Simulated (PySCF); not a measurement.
# FCI/STO-3G run of BOF (fluoro(oxo)borane)

Aim: the energy change on altering one bond length of BOF (fluoro(oxo)borane) at FCI/STO-3G, from 2 runs. The job is set up through a Python script.

The results are computed with PySCF 2.14.0.

11 further runs of the same task are left out: 5 that didn't finish, 6 set aside as unsound or not needed.

## (1) The system as given

The species is BOF (3 atoms), meant as a singlet with charge 0. SMILES: `O=BF`. The coordinates come from a PBE0-D4/def2-TZVP relaxation.

Bond lengths: O1–B2 1.206 Å, B2–F3 1.282 Å. Angles: O1–B2–F3 180.0°.

## (2) The energy at FCI/STO-3G

File geometry.xyz:

```xyz
3

O      0.983100    -0.565100     0.479900
B      0.020300    -0.011600     0.009900
F     -1.003400     0.576800    -0.489800
```

File calc.py:

```python
from pyscf import gto, mcscf
from pyscf import fci

mol = gto.M(
    atom='geometry.xyz',
    charge=0,
    spin=0,
    max_memory=1860,
    basis='sto-3g',
    verbose=3,
)

mf = mol.RHF()
mf.conv_tol = 1e-10
mf.kernel()
if not mf.converged:
    mf = mf.newton().run(mf.mo_coeff, mf.mo_occ)

cas = mcscf.CASCI(mf, mf.mo_coeff.shape[-1] - 3, (mol.nelec[0] - 3, mol.nelec[1] - 3))  # full CI above the frozen core
cas.fcisolver = fci.direct_spin0.FCI(mol)  # even spin states alone
cas.kernel()
print('<S^2> = %.4f' % cas.fcisolver.spin_square(cas.ci, cas.ncas, cas.nelecas)[0])
e_tot = cas.e_tot
print('E(%s) = %.9f' % ('FCI', e_tot))
```

Command:

```sh
$ OMP_NUM_THREADS=1 python calc.py
```

The program printed:

```text
converged SCF energy = -196.327840179449
CASCI E = -196.483724685209  E(CI) = -67.1564669337115  S^2 = 0.0000000
<S^2> = 0.0000
E(FCI) = -196.483724685
```

Run time: 4.2 s. Hardware: 1 thread of Intel Xeon Platinum 8259CL at 2.50GHz (Skylake/Cascade Lake), shared host; peak memory 0.17 GiB.

## (3) The distorted shape at the same level

File mol.xyz:

```xyz
3
BFO
O      1.464514    -0.841858     0.714907
B      0.020300    -0.011600     0.009900
F     -1.003400     0.576800    -0.489800
```

File run.py:

```python
from pyscf import gto, scf, mcscf
from pyscf import fci

molecule = gto.M(
    atom='mol.xyz',
    max_memory=1860,
    verbose=3,
    basis='sto-3g',
    spin=0,
)

mf = scf.RHF(molecule)
mf.conv_tol = 1e-10
mf.kernel()
if not mf.converged:
    mf = mf.newton().run(mf.mo_coeff, mf.mo_occ)

cas = mcscf.CASCI(mf, mf.mo_coeff.shape[-1] - 3, (molecule.nelec[0] - 3, molecule.nelec[1] - 3))  # full CI above the frozen core
cas.fcisolver = fci.direct_spin0.FCI(molecule)  # even spin states alone
cas.kernel()
print('<S^2> = %.4f' % cas.fcisolver.spin_square(cas.ci, cas.ncas, cas.nelecas)[0])
e_final = cas.e_tot
print('E = %.10f Eh' % e_final)
```

Command:

```sh
$ OMP_NUM_THREADS=1 python run.py
```

The program printed:

```text
converged SCF energy = -196.096478094747
CASCI E = -196.285715266974  E(CI) = -62.5826656021028  S^2 = 0.0000000
<S^2> = 0.0000
E = -196.2857152670 Eh
```

Wall time 3.9 s (1 thread of Intel Xeon Platinum 8259CL at 2.50GHz (Skylake/Cascade Lake), shared host); peak memory 0.17 GiB.

## (4) Results

At FCI/STO-3G, 3 core orbitals frozen:

| quantity | value |
| --- | --- |
| first shape: total energy | -196.48372 Eh |
| first shape: dipole moment (Hartree–Fock density) | 1.52 D |
| first shape: HOMO energy (Hartree–Fock orbitals) | -10.65 eV |
| first shape: LUMO energy (Hartree–Fock orbitals) | 10.60 eV |
| first shape: HOMO–LUMO gap (Hartree–Fock orbitals) | 21.25 eV |
| first shape: correlation energy (3 core orbitals frozen) | -155.9 mEh |
| distorted shape: total energy | -196.28572 Eh |
| distorted shape: dipole moment (Hartree–Fock density) | 3.00 D |
| distorted shape: HOMO energy (Hartree–Fock orbitals) | -7.39 eV |
| distorted shape: LUMO energy (Hartree–Fock orbitals) | 7.30 eV |
| distorted shape: HOMO–LUMO gap (Hartree–Fock orbitals) | 14.69 eV |
| distorted shape: correlation energy (3 core orbitals frozen) | -189.2 mEh |
| energy change with the O1–B2 bond stretched from 1.206 to 1.809 Å | 5.388 eV |

What this shows: With the O1–B2 bond stretched from 1.206 to 1.809 Å the energy rises by 5.39 eV (520 kJ/mol). The first shape isn't relaxed at this level, so the change isn't measured from a minimum. The minimal basis adds a large error of its own.
